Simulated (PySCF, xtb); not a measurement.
Bonds broken one at a time in the series Ga Cl-Br. All species are isolated molecules in the gas phase. Strings in code marks are SMILES. Quantity: homolytic bond dissociation enthalpy at 298 K (no spin–orbit term). Thermal and zero-point terms are GFN2-xTB rigid-rotor harmonic values (xtb). Level 1: PBE-D3(BJ)/def2-TZVP // PBE0-D3(BJ)/def2-TZVP (PySCF). Level 2: B3LYP-D3(BJ)/def2-TZVP // PBE0-D3(BJ)/def2-TZVP (PySCF). B3LYP has the VWN-RPA correlation part, as in Gaussian.

```csv
case,level 1 (kcal/mol),level 2 (kcal/mol)
"Br–Ga bond of `[Br][Ga]([Br])[Br]`, giving `[Br]` and `[Br][Ga][Br]`",84.4,81.4
"Ga–Br bond of `[Cl][Ga]([Br])[Br]`, giving `[Br]` and `[Cl][Ga][Br]`",85.2,82.2
"Ga–Br bond of `[Cl][Ga]([Cl])[Br]`, giving `[Br]` and `[Cl][Ga][Cl]`",86.0,83.0
"Cl–Ga bond of `[Cl][Ga]([Br])[Br]`, giving `[Br][Ga][Br]` and `[Cl]`",94.7,91.2
"Cl–Ga bond of `[Cl][Ga]([Cl])[Br]`, giving `[Cl]` and `[Cl][Ga][Br]`",95.4,92.1
"Cl–Ga bond of `[Cl][Ga]([Cl])[Cl]`, giving `[Cl]` and `[Cl][Ga][Cl]`",96.3,withheld
```

**Question.** Fit level 2 = a + b·x to the 5 complete rows by least squares, with x = level 1 in kcal/mol. Give a, b and the rms residual, and predict the withheld value.

**Answer.** Means of the 5 rows: x̄ = 89.14, ȳ = 85.98 kcal/mol. Σ(x − x̄)² = 117.95 and Σ(x − x̄)(y − ȳ) = 113.29, so b = 0.960 and a = ȳ − b·x̄ = 0.41 kcal/mol. The rms residual is 0.08 kcal/mol. At x = 96.3 the line gives 92.9 kcal/mol, outside the range of the fitted rows. The run for Cl–Ga bond of `[Cl][Ga]([Cl])[Cl]`, giving `[Cl]` and `[Cl][Ga][Cl]` gave 92.9 kcal/mol, so the line is off by 0.0 kcal/mol, within twice the rms residual.

Codes: PySCF, xtb.
